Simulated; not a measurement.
Spinel ZnGa₂O₄ was calculated with PBEsol (plane waves, PAW).

Numerical settings: plane-wave cutoff 520 eV, 8×8×8 k mesh, Fermi–Dirac smearing 0.01 eV, scalar-relativistic PAW data made under PBE.

Cell (measured lattice):

```yaml
crystal:
  lattice:
    - [0.00000, 4.16790, 4.16790]
    - [4.16790, 0.00000, 4.16790]
    - [4.16790, 4.16790, 0.00000]
  atoms:
    - { symbol: Zn, position: [0.00000, 0.00000, 0.00000] }
    - { symbol: Zn, position: [0.25000, 0.25000, 0.25000] }
    - { symbol: Ga, position: [0.62500, 0.12500, 0.62500] }
    - { symbol: Ga, position: [0.12500, 0.62500, 0.62500] }
    - { symbol: Ga, position: [0.62500, 0.62500, 0.12500] }
    - { symbol: Ga, position: [0.62500, 0.62500, 0.62500] }
    - { symbol: O, position: [0.38630, 0.84110, 0.38630] }
    - { symbol: O, position: [0.40890, 0.86370, 0.86370] }
    - { symbol: O, position: [0.38630, 0.38630, 0.84110] }
    - { symbol: O, position: [0.86370, 0.40890, 0.86370] }
    - { symbol: O, position: [0.38630, 0.38630, 0.38630] }
    - { symbol: O, position: [0.86370, 0.86370, 0.86370] }
    - { symbol: O, position: [0.84110, 0.38630, 0.38630] }
    - { symbol: O, position: [0.86370, 0.86370, 0.40890] }
```

### Question
Estimate the band gap and smallest direct gap on the k points sampled that the calculation returns.

### Answer

- band gap: 2.51 eV (indirect)
- smallest direct gap on the k points sampled: 2.71 eV

Note: cell and atoms aren't relaxed at this level (pressure 0.3 GPa).

Spin–orbit coupling is not included.

The computed numbers hold no vibrational or temperature effects.
